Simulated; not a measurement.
## Two structures, one formula

Two relaxed structures of C₂H₃S₂ (charge +1), closed shell (PBE0-D4/def2-TZVP; forces vanish, vibrations not checked).

A:

```xyz
7
angstrom
C 0.0600 -0.1685 0.0390
S -0.6573 1.3504 0.0671
C 0.4655 -1.1616 0.7608
S 0.7929 -1.5590 -0.9228
H 0.1620 2.0764 -0.7489
H -1.6188 1.2381 -0.8960
H 0.5880 -1.5986 1.7422
```

B:

```xyz
7
angstrom
C -0.5245 0.9939 -0.1929
S 1.1664 0.4155 -0.3754
C -0.0602 -0.4596 0.0493
S 2.9725 0.6181 -0.7560
H -1.0680 1.2183 -1.1080
H -0.7386 1.6200 0.6705
H -0.4426 -1.4294 0.3391
```

Program: an electronic-structure code. Basis: def2-TZVPP. Cores are frozen in the correlated methods. B3LYP uses VWN-RPA correlation.

**Question.** Which structure is lower at CCSD(T), and by how much? (An estimate is asked for; the value comes from the calculation.)

**Answer.** By the calculation: A, by 8.01 kcal/mol (electronic energy, against the other). By their contacts, A is C₂H₃S₂ ([SH2][C]1[CH][S]1), total charge +1 and B is C₂H₃S₂ ([S][S]1[CH][CH2]1), total charge +1.

All methods give the same order:

```tsv
method	E(B) − E(A) (kcal/mol)
PBE-D4	4.36
r2SCAN-D4	3.78
PBE0-D4	7.97
B3LYP-D4	9.75
wB97M-V	13.66
HF	22.48
MP2	4.93
CCSD	12.35
CCSD(T)	8.01
```

T1 diagnostic: at most 0.023. The restricted Hartree–Fock reference is unstable towards an unrestricted one at one or more of these structures.

Labels in which every atom is bracketed show which atoms are joined, not bond orders.

For scale, one of the runs: CCSD(T)/def2-TZVPP, 188 basis functions, launched by `dft run in.yaml --threads 2 --pin off --events-out ev --progress --plain --max-ram 4352MiB`. Time: 44 s of wall clock on 2 CPU threads of an Arm Neoverse V2; the host was shared. Peak host memory: 1.9 GiB.
